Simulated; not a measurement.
Cost and result for the atomization energy of C₃H₄FNO (`C=C(F)C(=N)O`) (10 atoms, 9 bonds).

```xyz
10

C    -1.5681    0.1308   -0.4494
C    -0.5380    0.4463    0.3169
F    -0.6740    1.3231    1.3120
C     0.8401   -0.0845    0.1684
N     1.1805   -1.1864   -0.3470
O     1.7574    0.7630    0.6471
H    -2.5409    0.5679   -0.2705
H    -1.4455   -0.5527   -1.2767
H     0.3751   -1.7385   -0.6204
H     2.6133    0.3309    0.5196
```

Charge 0, multiplicity 1. The geometry is a stationary point of PBE0-D4/def2-TZVP. It is one conformer, not always the lowest. Program: an electronic-structure code. All runs use 4 threads of an Arm Neoverse V2 on a shared host. Times are those of one run each, without the atoms' runs, and a repeat can differ threefold. Electronic energies, without spin–orbit coupling; frozen cores. CCSD(T)/CBS adds CCSD(T) − MP2 in def2-TZVPP to the MP2 limit, and its time is that of the two runs behind it. T1 = 0.014; the RHF reference is unstable towards UHF. B3LYP takes the VWN-RPA correlation (the form of Gaussian; ORCA's B3LYP/G).

CCSD(T)/CBS is a level of theory with its own doubt, some kJ/mol a heavy atom from the limit and from the frozen cores, so smaller differences don't rank the functionals.

| level | functions | wall time |
| --- | --- | --- |
| PBE-D4/def2-TZVPP (with forces) | 242 | 1.8 s |
| PBE0-D4/def2-TZVPP | 242 | 2 s |
| B3LYP-D4/def2-TZVPP (with forces) | 242 | 3.1 s |
| r2SCAN-D4/def2-TZVPP (with forces) | 242 | 3.4 s |
| B2PLYP/def2-TZVPP | 242 | 4.1 s |
| ωB97X-V/def2-TZVPP | 242 | 5.5 s |
| ωB97M-V/def2-TZVPP (with forces) | 242 | 8 s |
| MP2/def2-QZVPP | 462 | 20 s |
| CCSD(T)/def2-TZVPP | 242 | 2.5 min |
| CCSD(T)/CBS(def2) | – | 2.8 min |

(1) What atomization energy does each give, and how far from CCSD(T)/CBS? (Estimate.)

Results:

(1) Computed: 
```tsv
level	atomization (kJ/mol)	difference from CCSD(T)/CBS	per bond
PBE-D4/def2-TZVPP (with forces)	4427.8	207.5	23.1
PBE0-D4/def2-TZVPP	4272.5	52.2	5.8
B3LYP-D4/def2-TZVPP (with forces)	4239.3	19.0	2.1
r2SCAN-D4/def2-TZVPP (with forces)	4252.3	32.0	3.6
B2PLYP/def2-TZVPP	4194.5	-25.8	-2.9
ωB97X-V/def2-TZVPP	4238.2	17.9	2.0
ωB97M-V/def2-TZVPP (with forces)	4250.6	30.3	3.4
MP2/def2-QZVPP	4300.7	80.4	8.9
CCSD(T)/def2-TZVPP	4095.1	-125.2	-13.9
CCSD(T)/CBS(def2)	4220.3	0.0	0.0
```

From PBE to PBE0 (25 % exact exchange), in def2-TZVPP and without D4, the atomization energy moves by −152.2 kJ/mol: exact exchange takes away binding that semilocal exchange gives to molecules. In def2-TZVPP, CCSD(T) changes the Hartree–Fock value by +1241.5 kJ/mol (the triples alone add +94.0 kJ/mol) and MP2 changes it by +1373.1 kJ/mol; breaking electron pairs costs correlation energy, which Hartree–Fock lacks. The D4 term adds +29.4 kJ/mol with B3LYP and +15.3 kJ/mol with PBE0; it sums over pairs of atoms, weighted by their polarisabilities, and B3LYP, whose exchange is more repulsive, gets the larger term.
